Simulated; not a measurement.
Cost and result up the ladder for the cluster C6H11 (17 atoms). Charge 0, multiplicity 2. Geometry: PBE0-D4/def2-SVP.

```xyz
17

C     1.129    0.422   -0.671
C     0.334   -0.825   -1.044
C    -0.181    0.349    1.451
C    -1.363    0.258    0.550
C    -1.142   -0.720   -0.623
C     1.164    0.578    0.850
H    -0.306    0.397    2.536
H     2.152    0.369   -1.073
H     0.407   -1.028   -2.124
H    -2.270   -0.012    1.111
H    -1.758   -0.395   -1.478
H     1.895   -0.138    1.277
H     0.802   -1.689   -0.540
H    -1.573    1.265    0.128
H     0.663    1.310   -1.132
H    -1.512   -1.719   -0.344
H     1.559    1.578    1.127
```

The program on 4 threads of Arm Neoverse V1 on a shared host. Times are rough, and most runs start from the orbitals of an earlier one. PBE0-D4/def2-TZVP serves as the yardstick here, not as an exact answer. Differences are given only for rows in sets of like size (and for xTB, whose basis is part of the method), since another set adds its own error. Binding counts from free atoms at the same level (C triplet, H doublet; other spins of the atoms weren't run), without zero-point energy or a counterpoise term.

Correlated methods freeze 6 core orbitals. The rows differ in basis, and correlated rows in double-zeta sets carry the largest basis error. Another isomer (doublet) lies 0.18 eV lower at PBE0-D4/def2-TZVP; other spin states weren't run for this one.

Correlated methods converge slowly with the basis, most of all in double-zeta sets.

```json
{"level": "PBE-D4/def2-SVP", "functions": "139", "wall time": "2.6 s", "binding energy per atom (eV)": "4.36", "difference from PBE0-D4/def2-TZVP (eV)": "–"}
{"level": "PBE0-D4/def2-SVP", "functions": "139", "wall time": "6 s", "binding energy per atom (eV)": "4.32", "difference from PBE0-D4/def2-TZVP (eV)": "–"}
{"level": "revPBE-D4/def2-TZVP", "functions": "252", "wall time": "6.5 s", "binding energy per atom (eV)": "4.22", "difference from PBE0-D4/def2-TZVP (eV)": "-0.04"}
{"level": "PBE-D4/def2-TZVP (with forces)", "functions": "252", "wall time": "8.5 s", "binding energy per atom (eV)": "4.31", "difference from PBE0-D4/def2-TZVP (eV)": "0.04"}
{"level": "r2SCAN-D4/def2-TZVP", "functions": "252", "wall time": "12 s", "binding energy per atom (eV)": "4.24", "difference from PBE0-D4/def2-TZVP (eV)": "-0.03"}
{"level": "MP2/def2-TZVP", "functions": "252", "wall time": "14 s", "binding energy per atom (eV)": "4.12", "difference from PBE0-D4/def2-TZVP (eV)": "-0.15"}
{"level": "PBE0-D4/def2-TZVP", "functions": "252", "wall time": "15 s", "binding energy per atom (eV)": "4.27", "difference from PBE0-D4/def2-TZVP (eV)": "0.00"}
{"level": "B97M-V/def2-TZVP", "functions": "252", "wall time": "31 s", "binding energy per atom (eV)": "4.22", "difference from PBE0-D4/def2-TZVP (eV)": "-0.05"}
{"level": "CCSD(T)/def2-SVP", "functions": "139", "wall time": "1.8 min", "binding energy per atom (eV)": "4.08", "difference from PBE0-D4/def2-TZVP (eV)": "–"}
```
